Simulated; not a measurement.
The input, for the program:

```yaml
crystal:
  periodic: [false, false, false]
  atoms:
    - {symbol: Ge, position_ang: [-1.000120, 0.000000, 0.000000]}
    - {symbol: H, position_ang: [-1.511570, 1.446599, 0.000000]}
    - {symbol: H, position_ang: [-1.511570, -0.723300, 1.252792]}
    - {symbol: H, position_ang: [-1.511570, -0.723299, -1.252792]}
    - {symbol: H, position_ang: [0.996880, 0.000000, 0.000000]}
    - {symbol: S, position_ang: [2.376880, 0.000000, 0.000000]}
basis:
  gaussian: {orbitals: STO-3G}
magnetization: {spin_polarized: true, initial_magnetization: 2}
hamiltonian: {xc: hf}
output: {orbitals: {seedname: orbitals}}
```

```sh
$ dft run in.yaml --threads 1 --pin off --events-out ev --progress --plain --max-ram 2393MiB
```

(1) Roughly how long does this take on 1 thread of Intel Xeon 6975P-C, shared host, and how much host memory?

```
321 factors; integrals over basis functions are off by at most 2.4e-5 eV
mean field evaluation 1: about -66589.5107 eV, gradient 7.5e0 eV
mean field evaluation 2: about -66589.5236 eV, gradient 7.5e0 eV
mean field evaluation 4: about -66590.2392 eV, gradient 9.6e-1 eV
mean field evaluation 8: about -66590.2599 eV, gradient 9.1e-3 eV
mean field evaluation 16: about -66590.2599 eV, gradient 8.1e-3 eV
mean field evaluation 32: about -66590.2596 eV, gradient 1.5e-1 eV
mean field -66590.25989379 eV, -2447.1469145974 hartree, gradient 8.9e-6 eV, S^2 2.023446; 4 other end points of the search recorded, 0 dependent functions left out
reference -66590.25989379 eV, -2447.1469145974 hartree; 27, 25 occupied and 4, 6 virtual orbitals, 321 factors
Total energy: -66590.25989379 eV, -2447.1469145974 hartree
```

Answers

(1) 0.42 s wall and 0.23 GiB.
